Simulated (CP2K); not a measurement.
# BLYP-D3(BJ)/DZVP-MOLOPT-SR-GTH (core potential) run of BH3O2 (SMILES OBO)

What is the vertical ionisation energy of BH3O2 at BLYP-D3(BJ)/DZVP-MOLOPT-SR-GTH (core potential)? 

Program for the calculation: CP2K 2026.2.

2 further runs of the same task are left out: 2 set aside as unsound or not needed.

**1. The molecule**

BH3O2 has 6 atoms, charge 0, and is taken as a singlet. As SMILES, `OBO`. The coordinates come from a PBE0-D4/def2-TZVP relaxation. This is one conformer, not always the lowest.

Bond lengths: O1–B2 1.356 Å, B2–O3 1.356 Å, O1–H4 0.958 Å, B2–H5 1.204 Å, O3–H6 0.958 Å. Angles: O1–B2–O3 116.8°, O1–B2–H5 121.6°, O3–B2–H5 121.6°, B2–O1–H4 112.7°, B2–O3–H6 112.7°.

**2. The energy at BLYP-D3(BJ)/DZVP-MOLOPT-SR-GTH (core potential)**

Input file mol.inp:

```
&GLOBAL
  PROJECT_NAME mol
  RUN_TYPE ENERGY
  PRINT_LEVEL MEDIUM
&END GLOBAL

&FORCE_EVAL
  METHOD Quickstep
  &DFT
    BASIS_SET_FILE_NAME BASIS_MOLOPT
    POTENTIAL_FILE_NAME GTH_POTENTIALS
    &QS
      METHOD GPW
      EPS_DEFAULT 1.0E-10
    &END QS
    &MGRID
      CUTOFF 400
      REL_CUTOFF 50
      NGRIDS 4
    &END MGRID
    &POISSON
      PERIODIC NONE
      POISSON_SOLVER MULTIPOLE
    &END POISSON
    &SCF
      SCF_GUESS ATOMIC
      EPS_SCF 1.0E-06
      MAX_SCF 150
      ADDED_MOS 5
      &DIAGONALIZATION
        ALGORITHM STANDARD
      &END DIAGONALIZATION
      &MIXING
        METHOD BROYDEN_MIXING
        ALPHA 0.3
        NBUFFER 8
      &END MIXING
    &END SCF
    &XC
      &XC_FUNCTIONAL BLYP
      &END XC_FUNCTIONAL
      &VDW_POTENTIAL
        POTENTIAL_TYPE PAIR_POTENTIAL
        &PAIR_POTENTIAL
          TYPE DFTD3(BJ)
          PARAMETER_FILE_NAME dftd3.dat
          REFERENCE_FUNCTIONAL BLYP
          R_CUTOFF 15
        &END PAIR_POTENTIAL
      &END VDW_POTENTIAL
    &END XC
    &PRINT
      &MOMENTS
        PERIODIC F
        REFERENCE COM
        MAX_MOMENT 1
      &END MOMENTS
      &MO ON
        ENERGIES T
        OCCUPATION_NUMBERS T
        NDIGITS 6
        &EACH
          QS_SCF 0
        &END EACH
        ADD_LAST NUMERIC
      &END MO
      &HIRSHFELD OFF
      &END HIRSHFELD
    &END PRINT
  &END DFT
  &SUBSYS
    &CELL
      ABC 9.9 8.1 9.4
      PERIODIC NONE
    &END CELL
    &COORD
      SCALED T
      O    0.38369192   0.43270988   0.46884043
      B    0.50750000   0.50093210   0.48787234
      O    0.56114646   0.49082099   0.62036170
      H    0.35152020   0.44394444   0.37322340
      H    0.56692424   0.56729012   0.39178723
      H    0.64847980   0.54117901   0.62677660
    &END COORD
    &KIND O
      BASIS_SET DZVP-MOLOPT-SR-GTH-q6
      POTENTIAL GTH-BLYP-q6
    &END KIND
    &KIND B
      BASIS_SET DZVP-MOLOPT-SR-GTH-q3
      POTENTIAL GTH-BLYP-q3
    &END KIND
    &KIND H
      BASIS_SET DZVP-MOLOPT-SR-GTH-q1
      POTENTIAL GTH-BLYP-q1
    &END KIND
  &END SUBSYS
&END FORCE_EVAL
```

Started as:

```
$ OMP_NUM_THREADS=1 cp2k.psmp -i mol.inp -o mol.out
```

Output:

```text
CP2K| version string:                                       CP2K version 2026.2
[...]
 GLOBAL| Method name                                                        CP2K
[...]
 GLOBAL| Run type                                                         ENERGY
[...]
 DFT| Spin restricted Kohn-Sham (RKS) calculation                            RKS
 DFT| Multiplicity                                                             1
[...]
 DFT| Charge                                                                   0
[...]
 FUNCTIONAL| BECKE88:
 FUNCTIONAL| LYP:
[...]
 QS| Method:                                                                 GPW
[...]
 QS| Density cutoff [a.u.]:                                                200.0
[...]
 QS| Relative density cutoff [a.u.]:                                        25.0
[...]
                             - Atoms:                                          6
[...]
                             - Spherical basis functions:                     54
[...]
 Number of electrons:                                                         18
[...]
     1 NoMix/Diag. 0.30E+00    0.6     1.28637993       -36.2533396093 -3.63E+01
[...]
    19 Broy./Diag. 0.30E+00    0.8     0.00000064       -36.7122062243 -6.29E-07
  *** SCF run converged in    19 steps ***
[...]
  Overlap energy of the core charge distribution:               0.00000388195572
  Self energy of the core charge distribution:                -93.65760566420504
  Core Hamiltonian energy:                                     27.58858385718207
  Hartree energy:                                              38.53928928793034
  Exchange-correlation energy:                                 -9.17792874467850
  Dispersion energy:                                           -0.00454884246037
  Total energy:                                               -36.71220622427576
[...]
                     Mulliken Population Analysis
 #  Atom  Element  Kind  Atomic population                           Net charge
       1     O        1          6.220262                             -0.220262
       2     B        2          2.876844                              0.123156
       3     O        1          6.220450                             -0.220450
       4     H        3          0.865224                              0.134776
       5     H        3          0.951766                              0.048234
       6     H        3          0.865453                              0.134547
 # Total charge                             18.000000                  0.000000
[...]
  Dipole moment [Debye]
    X=  0.1059144E+01 Y=  0.9755393E+00 Z= -0.1631086E+01  Total=      2.1757537
 ENERGY| Total FORCE_EVAL ( QS ) energy [hartree]            -36.712206224275761
[...]
```

Wall time 15 s (1 thread of Arm Neoverse V2, shared host); peak memory 1.1 GiB.

**3. The doublet cation**

Input file molecule.inp:

```
&GLOBAL
   PROJECT_NAME molecule
   RUN_TYPE ENERGY
   PRINT_LEVEL MEDIUM
&END GLOBAL

&FORCE_EVAL
   METHOD Quickstep
   &DFT
      BASIS_SET_FILE_NAME BASIS_MOLOPT
      POTENTIAL_FILE_NAME GTH_POTENTIALS
      CHARGE 1
      MULTIPLICITY 2
      UNRESTRICTED_KOHN_SHAM T
      ! Quickstep
      &QS
         METHOD GPW
         EPS_DEFAULT 1.0E-10
      &END QS
      ! plane-wave cutoff in Ry
      &MGRID
         CUTOFF 400
         REL_CUTOFF 50
         NGRIDS 4
      &END MGRID
      ! no periodic images
      &POISSON
         PERIODIC NONE
         POISSON_SOLVER MULTIPOLE
      &END POISSON
      &SCF
         SCF_GUESS ATOMIC
         EPS_SCF 1.0E-06
         MAX_SCF 50
         &OT
            MINIMIZER DIIS
            PRECONDITIONER FULL_SINGLE_INVERSE
         &END OT
         &OUTER_SCF
            EPS_SCF 1.0E-06
            MAX_SCF 8
         &END OUTER_SCF
      &END SCF
      ! functional
      &XC
         &XC_FUNCTIONAL BLYP
         &END XC_FUNCTIONAL
         &VDW_POTENTIAL
            POTENTIAL_TYPE PAIR_POTENTIAL
            &PAIR_POTENTIAL
               TYPE DFTD3(BJ)
               PARAMETER_FILE_NAME dftd3.dat
               REFERENCE_FUNCTIONAL BLYP
               R_CUTOFF 15
            &END PAIR_POTENTIAL
         &END VDW_POTENTIAL
      &END XC
      &PRINT
         &MOMENTS
            PERIODIC F
            REFERENCE COM
            MAX_MOMENT 1
         &END MOMENTS
         &MO_CUBES
            NLUMO 5
            NHOMO -1
            WRITE_CUBE F
         &END MO_CUBES
         &HIRSHFELD OFF
         &END HIRSHFELD
      &END PRINT
   &END DFT
   ! structure
   &SUBSYS
      &CELL
         ABC 9.9 8.1 9.4
         PERIODIC NONE
      &END CELL
      &COORD
         O      3.798550     3.504950     4.407100
         B      5.024250     4.057550     4.586000
         O      5.555350     3.975650     5.831400
         H      3.480050     3.595950     3.508300
         H      5.612550     4.595050     3.682800
         H      6.419950     4.383550     5.891700
      &END COORD
      &KIND O
         BASIS_SET DZVP-MOLOPT-SR-GTH-q6
         POTENTIAL GTH-BLYP-q6
      &END KIND
      &KIND B
         BASIS_SET DZVP-MOLOPT-SR-GTH-q3
         POTENTIAL GTH-BLYP-q3
      &END KIND
      &KIND H
         BASIS_SET DZVP-MOLOPT-SR-GTH-q1
         POTENTIAL GTH-BLYP-q1
      &END KIND
   &END SUBSYS
&END FORCE_EVAL
```

Started as:

```
$ OMP_NUM_THREADS=1 cp2k.psmp -i molecule.inp -o molecule.out
```

Output:

```text
CP2K| version string:                                       CP2K version 2026.2
[...]
 GLOBAL| Method name                                                        CP2K
[...]
 GLOBAL| Run type                                                         ENERGY
[...]
 DFT| Spin unrestricted (spin-polarized) Kohn-Sham calculation               UKS
 DFT| Multiplicity                                                             2
[...]
 DFT| Charge                                                                   1
[...]
 FUNCTIONAL| BECKE88:
 FUNCTIONAL| LYP:
[...]
 QS| Method:                                                                 GPW
[...]
 QS| Density cutoff [a.u.]:                                                200.0
[...]
 QS| Relative density cutoff [a.u.]:                                        25.0
[...]
                             - Atoms:                                          6
[...]
                             - Spherical basis functions:                     54
[...]
 Number of electrons:                                                          9
[...]
     1 OT DIIS     0.80E-01    1.2     0.11242898       -34.1629096139 -3.42E+01
[...]
    25 OT DIIS     0.80E-01    1.2     0.00000091       -36.2962232221 -4.95E-10
  *** SCF run converged in    25 steps ***
[...]
  Overlap energy of the core charge distribution:               0.00000388195445
  Self energy of the core charge distribution:                -93.65760566420504
  Core Hamiltonian energy:                                     27.17329501976653
  Hartree energy:                                              38.99552184728930
  Exchange-correlation energy:                                 -8.80288946443041
  Dispersion energy:                                           -0.00454884246031
  Total energy:                                               -36.29622322208547
[...]
                     Mulliken Population Analysis
 #  Atom  Element  Kind  Atomic population (alpha,beta) Net charge  Spin moment
       1     O        1         3.184348     2.810779     0.004874     0.373569
       2     B        2         1.307019     1.262118     0.430863     0.044901
       3     O        1         3.184817     2.810457     0.004727     0.374360
       4     H        3         0.391571     0.397979     0.210450    -0.006408
       5     H        3         0.540634     0.320647     0.138719     0.219987
       6     H        3         0.391611     0.398021     0.210368    -0.006410
 # Total charge and spin        9.000000     8.000000     1.000000     1.000000
[...]
  Dipole moment [Debye]
    X=  0.1814266E+01 Y=  0.1662267E+01 Z= -0.2782241E+01  Total=      3.7142374
[...]
 HOMO - LUMO gap [eV] :    0.347331
 ENERGY| Total FORCE_EVAL ( QS ) energy [hartree]            -36.296223222085466
[...]
```

It took 95 s on 1 thread of Arm Neoverse V2, shared host; peak memory 0.82 GiB.

**4. Outcome**

Level: BLYP-D3(BJ)/DZVP-MOLOPT-SR-GTH (core potential).

```
                                          quantity          value
                       singlet BH3O2: total energy   -36.71221 Eh
                      singlet BH3O2: dipole moment         2.18 D
                        singlet BH3O2: HOMO energy       -7.41 eV
                        singlet BH3O2: LUMO energy        0.23 eV
                      singlet BH3O2: HOMO–LUMO gap        7.64 eV
                  singlet BH3O2: dispersion energy  -11.94 kJ/mol
                      doublet cation: total energy   -36.29622 Eh
doublet cation: HOMO energy (highest over α and β)      -15.57 eV
 doublet cation: LUMO energy (lowest over α and β)      -15.22 eV
                 doublet cation: dispersion energy  -11.94 kJ/mol
                              doublet cation: ⟨S²⟩          0.755
vertical ionisation energy (to the doublet cation)      11.319 eV
```

Removing an electron at fixed nuclei costs 11.32 eV (1092 kJ/mol). −ε(HOMO) before ionisation, 7.41 eV, is 3.91 eV below this ionisation energy.
